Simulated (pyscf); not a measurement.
Thermochemistry of product channels of F–CH(F)–O–Si(F)(F)–F on the singlet surface, in kJ/mol, from ωB97M-D3(BJ)/def2-TZVP energies (ideal gas, 1 atm, RRHO with modes under 100 cm⁻¹ raised to 100, one conformer, R ln 2 for chiral ones without a mode under 150 cm⁻¹). Single points on ωB97X-D3(BJ)/def2-SVP structures (PySCF, gas phase).

```json
[
 {"products": "O=CH–F + F–Si(F)(F)–F", "ΔE": "[?]", "ΔH(298 K)": "-26.9", "ΔG(298 K)": "-73.6", "ΔG(1200 K)": "[?]"},
 {"products": "O=C(F)–F + F–SiH(F)–F", "ΔE": "+157.7", "ΔH(298 K)": "+143.5", "ΔG(298 K)": "+95.1", "ΔG(1200 K)": "-43.9"}
]
```

Task: Fill in the missing entries.

Result: 
- O=CH–F + F–Si(F)(F)–F, ΔE: -17.1
- O=CH–F + F–Si(F)(F)–F, ΔG(1200 K): -207.7

The channel to O=C(F)–F + F–SiH(F)–F turns favourable between 298 and 1200 K (ΔG from +95.1 kJ/mol to -43.9 kJ/mol).

These are energies of the channels, which say nothing of barriers.
